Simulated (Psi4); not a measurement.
# C2H2 (acetylene) at M06-2X/def2-QZVPP (density fitting, sweep point 12)

Aim: the vertical electron affinity of C2H2 (acetylene) at M06-2X/def2-QZVPP (density fitting, sweep point 12), from 2 runs. 

The results are computed with Psi4 1.11.

**1. The molecule**

C2H2: 4 atoms, total charge 0, spin state singlet. As SMILES, `C#C`. The coordinates come from a PBE0-D4/def2-TZVP relaxation.

Bond lengths: C1–C2 1.197 Å, C1–H3 1.065 Å, C2–H4 1.065 Å. Angles: C1–C2–H4 180.0°, C2–C1–H3 180.0°.

**2. The energy at M06-2X/def2-QZVPP (density fitting, sweep point 12)**

Input file input.in:

```
memory 1.6 GB

molecule m {
  C      0.155500    -0.542100     0.200400
  C     -0.155500     0.542100    -0.200400
  H      0.432200    -1.506500     0.556900
  H     -0.432200     1.506500    -0.556900
  units angstrom
  symmetry c1
}

set {
  basis def2-QZVPP
  puream true
  scf_type df
  dft_radial_points 99
  dft_spherical_points 590
}

e, wfn = energy("m06-2x", return_wfn=True)
```

The run is started by

```
$ psi4 -n 1 input.in input.out
```

input.out:

```text
[...]
  Running in c1 symmetry.
[...]
  Nuclear repulsion =   24.845404811350292
[...]
  Multiplicity = 1
[...]
  Nalpha       = 7
  Nbeta        = 7
[...]
    Number of basis functions: 174
[...]
   @DF-RKS iter   1:   -77.19543515572641   -6.09410e-01   3.15788e-03 ADIIS/DIIS
[...]
   @DF-RKS iter   5:   -77.33252126152819   -8.54678e-07   8.03568e-07 DIIS
[...]
    Orbital Energies [Eh]
    ---------------------
    Doubly Occupied:
       1A    -10.549900     2A    -10.546974     3A     -0.852613
       4A     -0.646092     5A     -0.566135     6A     -0.358402
       7A     -0.358402
[...]
  @DF-RKS Final Energy:   -77.33252126152819
   => Energetics <=
    Nuclear Repulsion Energy =             24.8454048113502921
    One-Electron Energy =                -152.0427507707785253
    Two-Electron Energy =                  55.4020018246774697
    DFT Exchange-Correlation Energy =      -5.5371771267774390
    Empirical Dispersion Energy =           0.0000000000000000
    VV10 Nonlocal Energy =                  0.0000000000000000
    Total Energy =                        -77.3325212615281998
[...]
 Multipole Moments:
 ------------------------------------------------------------------------------------
     Multipole            Electronic (a.u.)      Nuclear  (a.u.)        Total (a.u.)
 ------------------------------------------------------------------------------------
 L = 1.  Multiply by 2.5417464519 to convert [e a0] to [Debye]
 Dipole X            :         -0.0000000            0.0000000           -0.0000000
 Dipole Y            :         -0.0000000            0.0000000           -0.0000000
 Dipole Z            :          0.0000000            0.0000000            0.0000000
 Magnitude           :                                                    0.0000000
[...]
```

Wall time 14 s (1 thread of Intel Xeon 6975P-C (Granite Rapids), shared host); peak memory 1.1 GiB.

**3. The doublet anion, same level**

Input file job.dat:

```
memory 1600 mb

molecule system {
  -1 2
  C      0.155500    -0.542100     0.200400
  C     -0.155500     0.542100    -0.200400
  H      0.432200    -1.506500     0.556900
  H     -0.432200     1.506500    -0.556900
  symmetry c1
}

set globals {
  basis def2-QZVPP
  reference uks
  puream true
  scf_type df
  dft_radial_points 99
  dft_spherical_points 590
  maxiter 150
}

energy("m06-2x")
```

The run is started by

```
$ psi4 job.dat job.out -n 1
```

job.out:

```text
[...]
  Running in c1 symmetry.
[...]
  Nuclear repulsion =   24.845404811350292
[...]
  Multiplicity = 2
[...]
  Nalpha       = 8
  Nbeta        = 7
[...]
    Number of basis functions: 174
[...]
   @DF-UKS iter   1:   -76.83940248928798   -2.53378e-01   4.75458e-03 DIIS/ADIIS
[...]
   @DF-UKS iter   8:   -77.22782982353782   -1.72836e-07   6.90351e-07 DIIS
[...]
   @S^2 Observed:                7.522134962E-01
[...]
    Orbital Energies [Eh]
    ---------------------
    Alpha Occupied:
       1A    -10.287165     2A    -10.284376     3A     -0.601489
       4A     -0.397496     5A     -0.315213     6A     -0.122032
       7A     -0.115548     8A      0.145441
    Alpha Virtual:
       9A      0.243552    10A      0.250313    11A      0.271926
      12A      0.332428    13A      0.340676    14A      0.342904
      15A      0.349440    16A      0.437999    17A      0.456996
      18A      0.497010    19A      0.559835    20A      0.621973
      21A      0.646849    22A      0.690547    23A      0.690595
      24A      0.731356    25A      0.740810    26A      0.851658
[...]
  @DF-UKS Final Energy:   -77.22782982353782
   => Energetics <=
    Nuclear Repulsion Energy =             24.8454048113502921
    One-Electron Energy =                -155.4744741060680155
    Two-Electron Energy =                  59.0444479316165172
    DFT Exchange-Correlation Energy =      -5.6432084604365969
    Empirical Dispersion Energy =           0.0000000000000000
    VV10 Nonlocal Energy =                  0.0000000000000000
    Total Energy =                        -77.2278298235378173
[...]
 Multipole Moments:
 ------------------------------------------------------------------------------------
     Multipole            Electronic (a.u.)      Nuclear  (a.u.)        Total (a.u.)
 ------------------------------------------------------------------------------------
 L = 1.  Multiply by 2.5417464519 to convert [e a0] to [Debye]
 Dipole X            :          0.0000000            0.0000000            0.0000000
 Dipole Y            :         -0.0000000            0.0000000           -0.0000000
 Dipole Z            :         -0.0000000            0.0000000           -0.0000000
 Magnitude           :                                                    0.0000000
[...]
```

Run time: 32 s. Hardware: 1 thread of Intel Xeon 6975P-C (Granite Rapids), shared host; peak memory 1.1 GiB.

**4. What came out**

Level: M06-2X/def2-QZVPP (density fitting, sweep point 12).

| quantity | value |
| --- | --- |
| singlet C2H2: total energy | -77.33252 Eh |
| singlet C2H2: dipole moment | 0.00 D |
| singlet C2H2: HOMO energy | -9.75 eV |
| singlet C2H2: LUMO energy | 1.60 eV |
| singlet C2H2: HOMO–LUMO gap | 11.35 eV |
| doublet anion: total energy | -77.22783 Eh |
| doublet anion: HOMO energy (highest over α and β) | 3.96 eV |
| doublet anion: LUMO energy (lowest over α and β) | 5.39 eV |
| doublet anion: ⟨S²⟩ | 0.752 |
| vertical electron affinity (to the doublet anion) | -2.849 eV |

The anion lies 2.85 eV (66 kcal/mol) above the neutral: the electron isn't bound at this level, and such a value depends on the basis. Without diffuse functions anions come out too high. The HOMO (doublet anion) lies at positive energy, 3.96 eV; only total energies tell whether the electron is bound.
